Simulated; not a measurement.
## Molecular dynamics of C3H5N2O, charge -1

input.yaml

```yaml
crystal:
  periodic: [false, false, false]
  atoms:
    - { symbol: O, position_ang: [0.404416, -0.784423, -1.837091] }
    - { symbol: H, position_ang: [-0.167921, -0.032811, -2.119078] }
    - { symbol: C, position_ang: [-0.939211, 0.883074, 0.589572] }
    - { symbol: C, position_ang: [0.380363, 0.884051, 0.966537] }
    - { symbol: "N", position_ang: [0.907485, -0.411658, 0.561123] }
    - { symbol: C, position_ang: [-0.120427, -0.966757, -0.343343] }
    - { symbol: "N", position_ang: [-1.334332, -0.245409, -0.135834] }
    - { symbol: H, position_ang: [-1.681073, 1.640416, 0.833616] }
    - { symbol: H, position_ang: [0.915819, 1.496364, 1.682024] }
    - { symbol: H, position_ang: [1.820648, -0.400469, 0.105508] }
    - { symbol: H, position_ang: [-0.185867, -2.062277, -0.303135] }
total_charge: -1
basis:
  gaussian: { orbitals: "6-31G" }
hamiltonian:
  xc: r2scan
md:
  timestep: 0.5
  n_steps: 300
  ensemble: nvt_nose_hoover
  temperature: 300.0
  initial_velocities: maxwell_boltzmann
  seed: 593397
  nose_hoover: { tau: 300.0, chain_length: 5 }
scf:
  lower_state_search: "off"
```

Launched with:

```bash
$ dft run input.yaml --threads 1 --pin off --max-ram 2048MiB --backend cpu --events-out ev --progress --plain --runs-dir out
```

It starts from a relaxed structure.

Output, in part (step lines, the closing report, with atoms numbered from 0):

```
md step     0: t =     0.00 fs  T =   300.0 K  F+E_penalty+E_count = -8210.71122298 eV  E_kin = 0.349002 eV  conserved = -8210.36222098 eV  (16 SCF iters)
md step     1: t =     0.50 fs  T =   295.0 K  F+E_penalty+E_count = -8210.70528466 eV  E_kin = 0.343160 eV  conserved = -8210.36212492 eV  (22 SCF iters)
md step     2: t =     1.00 fs  T =   281.0 K  F+E_penalty+E_count = -8210.68877045 eV  E_kin = 0.326911 eV  conserved = -8210.36185951 eV  (21 SCF iters)
md step     3: t =     1.50 fs  T =   261.6 K  F+E_penalty+E_count = -8210.66583374 eV  E_kin = 0.304317 eV  conserved = -8210.36151705 eV  (21 SCF iters)
md step     4: t =     2.00 fs  T =   241.2 K  F+E_penalty+E_count = -8210.64181976 eV  E_kin = 0.280600 eV  conserved = -8210.36122009 eV  (22 SCF iters)
md step     5: t =     2.50 fs  T =   223.7 K  F+E_penalty+E_count = -8210.62136561 eV  E_kin = 0.260296 eV  conserved = -8210.36107054 eV  (22 SCF iters)
md step     6: t =     3.00 fs  T =   211.2 K  F+E_penalty+E_count = -8210.60682382 eV  E_kin = 0.245721 eV  conserved = -8210.36110541 eV  (22 SCF iters)
md step     7: t =     3.50 fs  T =   203.2 K  F+E_penalty+E_count = -8210.59768120 eV  E_kin = 0.236400 eV  conserved = -8210.36128469 eV  (22 SCF iters)
[... lines left out ...]
md step   297: t =   148.50 fs  T =   205.6 K  F+E_penalty+E_count = -8210.57848925 eV  E_kin = 0.239143 eV  conserved = -8210.36164207 eV  (23 SCF iters)
md step   298: t =   149.00 fs  T =   217.4 K  F+E_penalty+E_count = -8210.59210415 eV  E_kin = 0.252902 eV  conserved = -8210.36170911 eV  (23 SCF iters)
md step   299: t =   149.50 fs  T =   225.2 K  F+E_penalty+E_count = -8210.60094573 eV  E_kin = 0.261944 eV  conserved = -8210.36173075 eV  (23 SCF iters)
md step   300: t =   150.00 fs  T =   228.6 K  F+E_penalty+E_count = -8210.60466034 eV  E_kin = 0.265909 eV  conserved = -8210.36170859 eV  (23 SCF iters)
Total energy: -8210.60466666 eV, -301.7341561521 hartree
Atom 0 at     0.388131    -0.718311    -1.826153 Å, force    -0.602531     0.032846    -0.103808 eV/Å
Atom 1 at    -0.454594    -0.252462    -2.105800 Å, force     0.595821    -0.131267    -0.040258 eV/Å
Atom 2 at    -0.926578     0.911459     0.534119 Å, force     0.708282    -0.413280     0.534318 eV/Å
Atom 3 at     0.389537     0.872940     0.945369 Å, force    -0.098938     0.166485    -0.095830 eV/Å
Atom 4 at     0.878492    -0.439485     0.584557 Å, force     1.339309    -0.099726    -0.256466 eV/Å
Atom 5 at    -0.103466    -0.988161    -0.336368 Å, force    -0.114252    -0.271636     0.388601 eV/Å
Atom 6 at    -1.310398    -0.266858    -0.113233 Å, force    -0.837491    -0.021874    -0.416216 eV/Å
Atom 7 at    -1.658174     1.670128     0.802160 Å, force    -0.056128    -0.035643    -0.180667 eV/Å
Atom 8 at     1.001253     1.489233     1.591771 Å, force    -0.154732     0.150649     0.032715 eV/Å
Atom 9 at     1.849071    -0.477283     0.210771 Å, force    -0.779422     0.021396     0.275687 eV/Å
Atom 10 at    -0.169128    -2.103786    -0.283374 Å, force     0.000082     0.602050    -0.138076 eV/Å
Dipole moment:     0.349766     0.225182     0.157184 e Å
```

The steps, from the saved trajectory:

```tsv
time (fs)	T (K)	potential energy less start (eV)	conserved less start (meV/atom)
0.0	300	0.000	0.00
5.0	181	0.139	0.04
10.0	123	0.206	0.04
15.0	112	0.219	0.06
20.0	159	0.165	0.05
25.0	142	0.185	0.08
30.0	163	0.161	0.06
35.0	180	0.141	0.07
40.0	138	0.191	0.08
45.0	107	0.228	0.08
50.0	125	0.206	0.09
55.0	183	0.139	0.09
60.0	183	0.141	0.10
65.0	143	0.188	0.10
70.0	93	0.247	0.12
75.0	109	0.229	0.10
80.0	121	0.216	0.11
85.0	163	0.167	0.08
90.0	153	0.179	0.08
95.0	184	0.145	0.06
100.0	146	0.190	0.06
105.0	126	0.214	0.06
110.0	154	0.182	0.05
115.0	169	0.166	0.06
120.0	200	0.132	0.06
125.0	165	0.174	0.08
130.0	165	0.175	0.07
135.0	132	0.215	0.09
140.0	152	0.192	0.07
145.0	137	0.212	0.09
150.0	229	0.107	0.05
```

The run went to its last step. The conserved energy stayed within 0.13 meV per atom of its start (net change 0.047 meV per atom), so the integration is sound. The mean temperature of the second half is 48 % below the set value. A run of 0.15 ps of so small a system gives no equilibrium averages. Limits of this set-up: no polarisation functions, an anion without diffuse functions, the dipole of an ion depends on the origin.

The same pairs are bonded in the first frame and the last. Pairs count as bonded within 1.25 times the sum of covalent radii (0.12 Å more for H–H).

Last frame:

```xyz
11
Properties=species:S:1:pos:R:3
O 0.388 -0.718 -1.826
H -0.455 -0.253 -2.106
C -0.927 0.911 0.534
C 0.390 0.873 0.945
N 0.878 -0.440 0.585
C -0.103 -0.988 -0.336
N -1.310 -0.267 -0.113
H -1.658 1.670 0.802
H 1.001 1.489 1.592
H 1.849 -0.477 0.211
H -0.169 -2.104 -0.283
```

The run took 18 min on 1 thread of Intel(R) Xeon(R) Processor @ 2.70GHz, on a shared host, peak memory 0.12 GiB.
